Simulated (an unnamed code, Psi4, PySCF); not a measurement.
System: C$_{3}$H$_{6}$O, net charge 0, singlet state. SMILES: CC(C)=O
Structure (B3LYP-D3(BJ)/def2-TZVP (unnamed code) minimum search):
```xyz
10

O      0.0064     0.0008     1.3943
C      0.0009     0.0001     0.1856
C     -0.0052     1.2854    -0.6124
C     -0.0004    -1.2861    -0.6109
H      0.0027     2.1413     0.0581
H     -0.0022    -2.1412     0.0607
H     -0.8899     1.3263    -1.2530
H      0.8653     1.3241    -1.2721
H      0.8783    -1.3278    -1.2596
H     -0.8769    -1.3256    -1.2626
```

wB97X-D/6-31G* beside other levels, property by property. Conventions: non-relativistic; atomisation electronic, to ground-state atoms; LANL2DZ all-electron up to Ne; no dispersion term unless named; UHF or UKS for open shells; 6-31G* and kin with 6d, 5d where marked; spin-orbit terms left out; frozen cores in correlated levels. Basis-set limits of correlation are two-point, X^-3; Hartree-Fock from the larger set. [CCSD(T)-MP2]/basis is that difference in the basis named. First-principles rows: single points at B3LYP-D3(BJ) geometries (unnamed code), with unscaled harmonic terms from B3LYP/6-31G* at its own minima, enthalpies of formation by atomisation with measured atoms.

Measured values: Active Thermochemical Tables 1.112 (ions: stationary electron), as tabulated in the package chemicals; NIST CCCBDB, as tabulated in the package chemicals; they hold spin-orbit and core effects, anharmonicity. Coupled cluster (unnamed code) is a level with limits of its own, used here on species with T1 under 0.025 (0.045 for open shells) and stable references: RI-MP2/CBS(cc-pVTZ,cc-pVQZ)+[CCSD(T)-MP2]/cc-pVTZ.

| property | wB97X-D/6-31G* (Psi4) | PBE/6-31G* (unnamed code) | B3LYP/LANL2DZ (unnamed code) | M06-2X/6-31G* (5d) (PySCF) | to compare with |
|---|---|---|---|---|---|
| proton affinity at O (heteroatom site), enthalpy at 298 K, to CC(C)=[OH+] (kcal/mol) | 198.1 | 196.8 | 194.1 | 194.0 | 195.0 coupled cluster |
| enthalpy of formation at 298 K (kcal/mol) | -52.3 | -76.2 | -8.3 | -52.2 | -51.6 measured |
| size of the dipole moment (D) | 2.89 | 2.68 | 3.25 | 2.83 | 2.88 measured |
| C-C bond dissociation enthalpy at 298 K, to C[C]=O + [CH3] (CH3) (kcal/mol) | 86.7 | 85.5 | 80.7 | 88.9 | 84.3 measured |
| atomisation energy (kcal/mol) | 979.9 | 1003.8 | 935.9 | 979.8 | 978.0 coupled cluster |

As the rows show:
- proton affinity at O (heteroatom site), enthalpy at 298 K, to CC(C)=[OH+]: wB97X-D/6-31G* lies 3.1 kcal/mol above coupled cluster.
- enthalpy of formation at 298 K: wB97X-D/6-31G* lies 0.7 kcal/mol below the measured value.
- size of the dipole moment: wB97X-D/6-31G* lies 0.01 D above the measured value.
- C-C bond dissociation enthalpy at 298 K, to C[C]=O + [CH3] (CH3): wB97X-D/6-31G* lies 2.4 kcal/mol above the measured value.
- atomisation energy: wB97X-D/6-31G* lies 1.9 kcal/mol above coupled cluster.

The properties are those with a value to compare with, at most eight drawn at random. No case is left out for the size of its miss. Left out are saddle points of the reference geometry, anions that the best level run finds unbound, excited spin states, species near biochemistry, cases with under five habitual levels, runs that failed or whose electronic state is in doubt, and table entries that another table contradicts.
